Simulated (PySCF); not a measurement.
Isomers of C4H5N and their computed core-level spectra.

Method used: PySCF, delta-SCF UKS SCAN, pcX-2 on the ionised atom, pcseg-1 elsewhere, spin-free X2C. Geometries: GFN2-xTB; isolated species, one conformer each.

Line lists (1s up to Mg, 2p3/2 beyond; areas count atoms within a level, one atom standing for each set equivalent by bonding):
1. C 1s: 291.55 (area 2), 292.13 (area 1), 292.31 (area 1) eV; N 1s: 404.78 eV
2. C 1s: 291.38 (area 1), 291.42 (area 1), 291.69 (area 1), 292.11 (area 1) eV; N 1s: 404.74 eV
3. C 1s: 290.42 (area 1), 290.85 (area 1), 291.56 (area 1), 292.28 (area 1) eV; N 1s: 404.60 eV

Structures:
A. `C/C=C\C#N`
B. `C#C/C=N/C`
C. `C1(C#N)CC1`

Problem. Which list belongs to which compound?

Solution. 
- 1 = C: no other candidate has these counts of sites. C 1s: 291.55 three-membered-ring carbon (×2), 292.13 nitrile carbon, 292.31 sp3 carbon next to a nitrile; N 1s: 404.78 nitrile nitrogen.
- 2 = A: another candidate has the same counts of sites, so positions decide. C 1s: 291.38 allylic carbon, 291.42 alkene CH carbon, 291.69 alkene CH carbon, 292.11 nitrile carbon; N 1s: 404.74 nitrile nitrogen.
- 3 = B: another candidate has the same counts of sites, so positions decide. C 1s: 290.42 terminal alkyne carbon, 290.85 alkyne carbon, 291.56 N-methyl carbon, 292.28 imine carbon; N 1s: 404.60 imine nitrogen.

3 of these hole states are spin-contaminated (⟨S²⟩ up to 0.90, against 0.75; counted from 0.85) and less certain.

Cost: 3 timed runs behind this (inputs of 10 atoms) needed 14 to 23 s of wall time each, on one thread (processor not recorded).
